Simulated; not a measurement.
## What a trial cell of CoCl2 relaxes into

Computed with DFT PBE, scalar-relativistic, plane waves, PAW. Cutoff 420 eV, Γ-centred k mesh, Gaussian smearing, collinear spin, first started from parallel moments.

The start puts CoCl2 on the MoSi2 (C11b) structure type (I4/mmm, No. 139), with Co in place of Mo, Cl in place of Si, at a guessed volume.

```xyz
3
Lattice="-1.8635 1.8635 4.5714 1.8635 -1.8635 4.5714 1.8635 1.8635 -4.5714" Properties=species:S:1:pos:R:3 pbc="T T T"
Co    0.0000    0.0000    0.0000
Cl    0.0000    0.0000    6.0799
Cl    0.0000    0.0000    3.0628
```

Cell and atoms relax at zero pressure; the relaxation can't lower the symmetry of the start. After a coarse first stage the cell is made exact in the group found at 0.06 Å.

Formation energies are uncorrected and refer to the elements' standard structures at the same level (Cl₂ as a molecule).

**Question.** Describe the relaxed structure.

**Answer.** It keeps I4/mmm (No. 139), but not the shape of the type it started on. Conventional cell: a = 3.097 Å, c = 13.925 Å. Co is coordinated by 8 Cl at 2.64 Å and 4 Co at 3.10 Å; around Cl lie 4 Co at 2.64 Å and 5 Cl at 2.96–3.10 Å.

```cif
data_structure
_symmetry_space_group_name_H-M 'I4/mmm'
_symmetry_Int_Tables_number 139
_cell_length_a 3.0974
_cell_length_b 3.0974
_cell_length_c 13.9249
_cell_angle_alpha 90.000
_cell_angle_beta 90.000
_cell_angle_gamma 90.000
_cell_volume 133.59
loop_
_atom_site_label
_atom_site_type_symbol
_atom_site_symmetry_multiplicity
_atom_site_Wyckoff_symbol
_atom_site_fract_x
_atom_site_fract_y
_atom_site_fract_z
_atom_site_occupancy
Co1 Co 2 a 0.00000 0.00000 0.00000 1
Cl1 Cl 4 e 0.50000 0.50000 0.10634 1
```

**Question.** What are its volume, energy, gap and moment?

**Answer.** The volume per atom is 22.3 Å³. The density is 3.2 g/cm³. The energy over the elements is -0.213 eV/atom, the gap on the 16×16×16 mesh is 0.45 eV and the net moment per atom is 1.00 μB. The largest site moment is 2.49 μB.

The final run used a 16×16×16 mesh on its 3-atom cell and 0.02 eV smearing. Weakly bound directions are ill-defined at this level, which has no dispersion term. Symmetry constrained the relaxation, so the result can be a saddle point. The steps took roughly 7 core-minutes in all.